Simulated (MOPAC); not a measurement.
# PM6-DH+ run of BHSCl (SMILES S[B]Cl)

Aim: the adiabatic ionisation energy of BHSCl at PM6-DH+, from 2 runs. 

The calculation is run with MOPAC 23.2.5.

9 further runs of the same task are left out: 9 set aside as unsound or not needed.

**1. The structure to begin with**

The species is BHSCl (4 atoms), meant as a doublet with charge 0. SMILES: `S[B]Cl`. All atoms were displaced at random from a relaxed shape. The run starts from this shape.

Bond lengths: S1–B2 1.787 Å, B2–Cl3 1.683 Å, S1–H4 1.334 Å. Angles: S1–B2–Cl3 125.0°, B2–S1–H4 96.0°.

**2. A structure relaxation at PM6-DH+**

input.mop reads:

```
DOUBLET CYCLES=300 GNORM=0.01 GRADIENTS BONDS DISP PM6-DH+ AUX(PRECISION=6) T=10M THREADS=1
BClHS

S      0.567028 1    -0.800564 1     0.537302 1
B     -0.319401 1     0.467022 1    -0.357549 1
Cl    -1.994886 1     0.616994 1    -0.411452 1
H      1.787274 1    -0.372435 1     0.211719 1
```

On the command line:

```bash
$ mopac input.mop
```

input.out, cut to the lines that bear on the results:

```text
MOPAC v23.2.5
PM6-DH+ CALCULATION RESULTS
[...]
 *  GNORM      - EXIT WHEN GRADIENT NORM DROPS BELOW 0.010
[...]
           Empirical Formula: H S B Cl  =     4 atoms
      MOLECULAR POINT GROUP   :   Cs
[...]
 CYCLE:     1 TIME:   0.008 TIME LEFT: 10.00M  GRAD.:    39.789 HEAT: -2.428353
[...]
 CYCLE:    28 TIME:   0.004 TIME LEFT: 10.00M  GRAD.:     0.032 HEAT: -4.781934
[...]
     SCF FIELD WAS ACHIEVED
[...]
                              SUM =         -4.78194 KCAL/MOL = FINAL HEAT OF FORMATION
          TOTAL ENERGY            =       -497.91768 EV
          ELECTRONIC ENERGY       =      -1006.67224 EV
          CORE-CORE REPULSION     =        508.75456 EV
          COSMO AREA              =        101.04 SQUARE ANGSTROMS
          COSMO VOLUME            =         85.37 CUBIC ANGSTROMS
          GRADIENT NORM           =          0.03175          =       0.01588 PER ATOM
          IONIZATION POTENTIAL    =          8.183020 EV
          ALPHA SOMO LUMO (EV)    =         -8.183 -0.506
          BETA  SOMO LUMO (EV)    =         -9.828 -1.111
          NO. OF ALPHA ELECTRONS  =          9
          NO. OF BETA  ELECTRONS  =          8
          MOLECULAR WEIGHT        =         79.3309         POINT GROUP:  Cs
[...]
                             CARTESIAN COORDINATES
   1    S        0.650576787    -0.819241663     0.554643782
   2    B       -0.389974348     0.324497022    -0.252551374
   3   Cl       -2.037459543     0.694798734    -0.468136370
   4    H        1.799687101    -0.261781961     0.106238315
           Empirical Formula: H S B Cl  =     4 atoms
      MOLECULAR POINT GROUP   :   Cs
[...]
              NET ATOMIC CHARGES AND DIPOLE CONTRIBUTIONS
  ATOM NO.   TYPE          CHARGE      No. of ELECS.   s-Pop       p-Pop       d-Pop
    1          S          -0.289381        6.2894     1.90711     4.24208     0.14019
    2          B           0.167258        2.8327     1.38843     1.44431
    3         Cl          -0.087877        7.0879     1.99031     5.09568     0.00189
    4          H           0.210000        0.7900     0.79000
 DIPOLE           X         Y         Z       TOTAL
 POINT-CHG.     1.458     0.842    -0.669     1.812
 HYBRID        -0.518    -0.461     0.357     0.780
 SUM            0.940     0.381    -0.312     1.061
[...]
                    (S**2)  =    0.762417
[...]
 * JOB ENDED NORMALLY *
[...]
```

It took 0.14 s on 1 thread of Arm Neoverse N1, shared host.

Steps, from the record of the run:

| step | energy from the first frame kept (eV) | largest force (eV/Å) |
| --- | --- | --- |
| 0 | 0.0000 | 1.2319 |
| 2 | -0.0522 | 0.4018 |
| 4 | -0.0927 | 0.2962 |
| 6 | -0.0967 | 0.1135 |
| 8 | -0.1003 | 0.2063 |
| 10 | -0.1019 | 0.0167 |
| 12 | -0.1020 | 0.0115 |
| 14 | -0.1020 | 0.0092 |
| 16 | -0.1021 | 0.0014 |
| 18 | -0.1021 | 0.0009 |
| 20 | -0.1021 | 0.0007 |
| 22 | -0.1021 | 0.0008 |
| 24 | -0.1021 | 0.0008 |
| 26 | -0.1021 | 0.0009 |
| 27 | -0.1021 | 0.0009 |

After the run. Bond lengths: S1–B2 1.744 Å, B2–Cl3 1.702 Å, S1–H4 1.354 Å. Angles: S1–B2–Cl3 141.1°, B2–S1–H4 94.8°.

**3. The singlet cation: a geometry optimisation at PM6-DH+**

mol.mop reads:

```
PM6-DH+ CYCLES=300 GNORM=0.05 CHARGE=1 DISP AUX(PRECISION=9) THREADS=1
BClHS

S      0.650577 +1    -0.819242 +1     0.554644 +1
B     -0.389974 +1     0.324497 +1    -0.252551 +1
Cl    -2.037460 +1     0.694799 +1    -0.468136 +1
H      1.799687 +1    -0.261782 +1     0.106238 +1
```

On the command line:

```bash
$ mopac mol.mop
```

mol.out:

```text
MOPAC v23.2.5
PM6-DH+ CALCULATION RESULTS

 *  PM6-DH+    - CORRECT DISPERSION AND HYDROGEN BOND TERMS USING PM6-DH+
 *
 *
 *
 *                 CHARGE ON SYSTEM = +1
 *
 *
 *
 *  THREADS=1  - MULTI-THREADING NOT USED
 *  CYCLES=    - DO A MAXIMUM OF 300 STEPS
 *  GNORM      - EXIT WHEN GRADIENT NORM DROPS BELOW 0.050
 *  AUX        - OUTPUT AUXILIARY INFORMATION
 *  DISP       - PRINT DISPERSION AND HYDROGEN BOND ENERGIES
PM6-DH+ CYCLES=300 GNORM=0.05 CHARGE=1 DISP AUX(PRECISION=9) THREADS=1
 BClHS

   ATOM   CHEMICAL          X               Y               Z
  NUMBER   SYMBOL      (ANGSTROMS)     (ANGSTROMS)     (ANGSTROMS)

     1       S          0.65057700  *  -0.81924200  *   0.55464400  *
     2       B         -0.38997400  *   0.32449700  *  -0.25255100  *
     3      Cl         -2.03746000  *   0.69479900  *  -0.46813600  *
     4       H          1.79968700  *  -0.26178200  *   0.10623800  *

          CARTESIAN COORDINATES

    NO.       ATOM           X           Y           Z

     1         S          0.6506     -0.8192      0.5546
     2         B         -0.3900      0.3245     -0.2526
     3        Cl         -2.0375      0.6948     -0.4681
     4         H          1.7997     -0.2618      0.1062

 "Third-Generation Hydrogen-Bonding Corrections for Semiempirical QM Methods and Force Fields"

           Empirical Formula: H S B Cl  =     4 atoms

      MOLECULAR POINT GROUP   :   Cs

      RHF CALCULATION, NO. OF DOUBLY OCCUPIED LEVELS = 8

          Geometry optimization using EF

          DIAGONAL MATRIX USED AS START HESSIAN

 CYCLE:     1 TIME:   0.008 TIME LEFT:  2.00D  GRAD.:    76.999 HEAT:  177.9302
 CYCLE:     2 TIME:   0.000 TIME LEFT:  2.00D  GRAD.:    67.971 HEAT:  173.5346
 CYCLE:     3 TIME:   0.004 TIME LEFT:  2.00D  GRAD.:    68.779 HEAT:  172.5632
 CYCLE:     4 TIME:   0.004 TIME LEFT:  2.00D  GRAD.:    19.031 HEAT:  170.6608
 CYCLE:     5 TIME:   0.000 TIME LEFT:  2.00D  GRAD.:    14.810 HEAT:  169.6890
 CYCLE:     6 TIME:   0.004 TIME LEFT:  2.00D  GRAD.:    13.620 HEAT:  169.3839
 CYCLE:     7 TIME:   0.004 TIME LEFT:  2.00D  GRAD.:     9.744 HEAT:  169.2116
 CYCLE:     8 TIME:   0.000 TIME LEFT:  2.00D  GRAD.:     9.919 HEAT:  168.9850
 CYCLE:     9 TIME:   0.004 TIME LEFT:  2.00D  GRAD.:     9.770 HEAT:  168.8391
 CYCLE:    10 TIME:   0.004 TIME LEFT:  2.00D  GRAD.:     9.328 HEAT:  168.6751
 CYCLE:    11 TIME:   0.004 TIME LEFT:  2.00D  GRAD.:     4.397 HEAT:  168.5774
 CYCLE:    12 TIME:   0.000 TIME LEFT:  2.00D  GRAD.:     2.407 HEAT:  168.5145
 CYCLE:    13 TIME:   0.004 TIME LEFT:  2.00D  GRAD.:     1.845 HEAT:  168.4826
 CYCLE:    14 TIME:   0.004 TIME LEFT:  2.00D  GRAD.:     1.183 HEAT:  168.4762
 CYCLE:    15 TIME:   0.000 TIME LEFT:  2.00D  GRAD.:     0.188 HEAT:  168.4754
 CYCLE:    16 TIME:   0.004 TIME LEFT:  2.00D  GRAD.:     0.058 HEAT:  168.4753
 CYCLE:    17 TIME:   0.000 TIME LEFT:  2.00D  GRAD.:     0.035 HEAT:  168.4753

     GRADIENT =  0.03521 IS LESS THAN CUTOFF =  0.05000

 -------------------------------------------------------------------------------
 PM6-DH+ CYCLES=300 GNORM=0.05 CHARGE=1 DISP AUX(PRECISION=9) THREADS=1
 BClHS

     GEOMETRY OPTIMISED USING EIGENVECTOR FOLLOWING (EF).
     SCF FIELD WAS ACHIEVED

                              PM6-DH+ CALCULATION

          FINAL HEAT OF FORMATION =        168.47527 KCAL/MOL =     704.90051 KJ/MOL

          TOTAL ENERGY            =     -11308.96353 KCAL/MOL = ELECTRONIC ENERGY + CORE-CORE REPULSION
          ENERGY OF ATOMS         =      11477.61296 KCAL/MOL
                              SUM =        168.64944 KCAL/MOL
          DISPERSION ENERGY       =         -0.17417 KCAL/MOL
                              SUM =        168.47527 KCAL/MOL = FINAL HEAT OF FORMATION

          TOTAL ENERGY            =       -490.40307 EV
          ELECTRONIC ENERGY       =      -1002.91725 EV
          CORE-CORE REPULSION     =        512.51418 EV
          COSMO AREA              =        100.06 SQUARE ANGSTROMS
          COSMO VOLUME            =         83.72 CUBIC ANGSTROMS

          GRADIENT NORM           =          0.03521          =       0.01760 PER ATOM
          IONIZATION POTENTIAL    =         15.428071 EV
          HOMO LUMO ENERGIES (EV) =        -15.428 -6.928
          NO. OF FILLED LEVELS    =          8
          MOLECULAR WEIGHT        =         79.3309         POINT GROUP:  Cs

          MOLECULAR DIMENSIONS (Angstroms)

            Atom       Atom       Distance
            H     4   Cl     3     3.79469
           Cl     3    S     1     1.17940
            H     4    B     2     0.00007

          SCF CALCULATIONS        =         18

          WALL-CLOCK TIME         =      0.055 SECONDS
          COMPUTATION TIME        =      0.058 SECONDS

   ATOM   CHEMICAL          X               Y               Z
  NUMBER   SYMBOL      (ANGSTROMS)     (ANGSTROMS)     (ANGSTROMS)

     1       S          0.73097853  *  -0.79929425  *   0.55145484  *
     2       B         -0.60004584  *   0.06853078  *  -0.05618894  *
     3      Cl         -1.97940533  *   0.78535785  *  -0.53982252  *
     4       H          1.68988843  *  -0.07310220  *  -0.09368766  *

                             CARTESIAN COORDINATES

   1    S        0.730978525    -0.799294250     0.551454841
   2    B       -0.600045840     0.068530783    -0.056188942
   3   Cl       -1.979405330     0.785357847    -0.539822525
   4    H        1.689888432    -0.073102203    -0.093687664

           Empirical Formula: H S B Cl  =     4 atoms

      MOLECULAR POINT GROUP   :   Cs

                  EIGENVALUES
 -34.85087 -31.60282 -22.92121 -20.18188 -18.28818 -18.16591 -16.93166 -15.42807
  -6.92815  -6.30525  -5.76611  -5.10206  -4.47478  -3.92872  -3.81226  -3.72539
  -3.15575  -2.28353  77.01853  77.22642  77.27717  77.91210  77.91323

              NET ATOMIC CHARGES AND DIPOLE CONTRIBUTIONS

  ATOM NO.   TYPE          CHARGE      No. of ELECS.   s-Pop       p-Pop       d-Pop
    1          S           0.063426        5.9366     1.90217     3.86176     0.17265
    2          B           0.475191        2.5248     1.11108     1.41373
    3         Cl           0.228926        6.7711     1.99118     4.77723     0.00266
    4          H           0.232457        0.7675     0.76754
 DIPOLE           X         Y         Z       TOTAL
 POINT-CHG.     1.683     0.520    -0.528     1.839
 HYBRID         0.368    -0.489     0.368     0.714
 SUM            2.051     0.031    -0.160     2.057

          ATOMIC ORBITAL ELECTRON POPULATIONS

     Atom    s        px        py        pz      x^2-y^2     xz        z^2       yz        xy
    1  S   1.90217   0.99397   1.36847   1.49932   0.01093   0.04624   0.02277   0.03354   0.05917
    2  B   1.11108   0.61451   0.41164   0.38758
    3 Cl   1.99118   1.32831   1.68480   1.76413   0.00066   0.00062   0.00034   0.00020   0.00084
    4  H   0.76754

 *                    *
 * JOB ENDED NORMALLY *
 *                    *

 TOTAL JOB TIME:             0.06 SECONDS

 == MOPAC DONE ==
```

It took 0.08 s on 1 thread of Arm Neoverse N1, shared host.

Steps, from the record of the run:

| step | energy from the first frame kept (eV) | largest force (eV/Å) |
| --- | --- | --- |
| 0 | 0.0000 | 2.3964 |
| 1 | -0.1906 | 2.3138 |
| 2 | -0.2327 | 2.1591 |
| 3 | -0.3152 | 0.5559 |
| 4 | -0.3574 | 0.4424 |
| 5 | -0.3706 | 0.4408 |
| 6 | -0.3781 | 0.2905 |
| 7 | -0.3879 | 0.3097 |
| 8 | -0.3942 | 0.3256 |
| 9 | -0.4013 | 0.2495 |
| 10 | -0.4056 | 0.1238 |
| 11 | -0.4083 | 0.0601 |
| 12 | -0.4097 | 0.0557 |
| 13 | -0.4100 | 0.0326 |
| 14 | -0.4100 | 0.0050 |
| 15 | -0.4100 | 0.0017 |
| 16 | -0.4100 | 0.0012 |

After the run. Bond lengths: S1–B2 1.701 Å, B2–Cl3 1.628 Å, S1–H4 1.365 Å. Angles: S1–B2–Cl3 173.5°, B2–S1–H4 96.3°.

**4. Outcome**

At PM6-DH+:

```
                                                               quantity           value
                                run 1, PM6-DH+: total energy at the end    -18.29814 Eh
                                          run 1, PM6-DH+: dipole moment          1.06 D
                             run 1, PM6-DH+: HOMO energy (over α and β)        -8.18 eV
                             run 1, PM6-DH+: LUMO energy (over α and β)        -1.11 eV
                                      run 1, PM6-DH+: dispersion energy    -0.59 kJ/mol
                                      run 1, PM6-DH+: heat of formation   -4.8 kcal/mol
                                                   run 1, PM6-DH+: ⟨S²⟩           0.762
                                singlet cation: total energy at the end    -18.02198 Eh
                                            singlet cation: HOMO energy       -15.43 eV
                                            singlet cation: LUMO energy        -6.93 eV
                                          singlet cation: HOMO–LUMO gap         8.50 eV
                                      singlet cation: dispersion energy    -0.73 kJ/mol
                                      singlet cation: heat of formation  168.5 kcal/mol
adiabatic ionisation energy (to the singlet cation, no zero-point term)        7.513 eV
```

The adiabatic ionisation energy (to the singlet cation, no zero-point term) is 7.51 eV (173 kcal/mol). The optimisation (run 1, PM6-DH+) took 27 steps and changed the energy by -0.102 eV. The optimisation (singlet cation) took 16 steps and changed the energy by -0.410 eV.
